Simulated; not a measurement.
**Band gap of rhombohedral A7 Bi at several levels of theory**

No measured gap is used here.

| level (code) | value (eV) | cell (Å³/atom) |
|---|---|---|
| LDA | 0.00 | 35.38 |
| LDA+SOC | 0.00 | 35.38 |
| PBE | 0.00 | 35.38 |
| revPBE | 0.00 | 38.41 |
| PBEsol-D3(BJ) | 0.00 | 32.57 |
| rVV10 | 0.00 | 37.33 |
| r²SCAN | 0.00 | 35.38 |
| LC-ωPBE | ___ | 36.32 |
| Hartree–Fock | ___ | 63.46 |

Task: Fill in the missing entries.

Result: 
- LC-ωPBE, value (eV): 1.63
- Hartree–Fock, value (eV): 4.73

Computed values are for a static lattice. Spin–orbit coupling is included only where a level's name says +SOC; with heavier elements it mostly lowers gaps and can invert bands. A gap of zero means that the bands touch or overlap; how far they overlap is not shown.  revPBE, rVV10, Hartree–Fock: the relaxed cell lies over 5 % above the published volume. Hartree–Fock's is by far the largest, with the layers pushed far apart, so its gap is not that of bismuth near its real volume. Real bismuth is a semimetal, so the gaps that LC-ωPBE and Hartree–Fock open are false. revPBE, LC-ωPBE, Hartree–Fock: the cell comes from a level without a dispersion term, which matters for the spacing of layers, chains or molecules. Values are at the level's own equilibrium cell; LDA at the measured cell; LDA+SOC at the measured cell; PBE at the measured cell; r²SCAN at the measured cell. Cutoffs and k meshes differ between the levels. The program's density-functional and Hartree–Fock values are scalar-relativistic unless marked +SOC, with PAW data made under PBE.
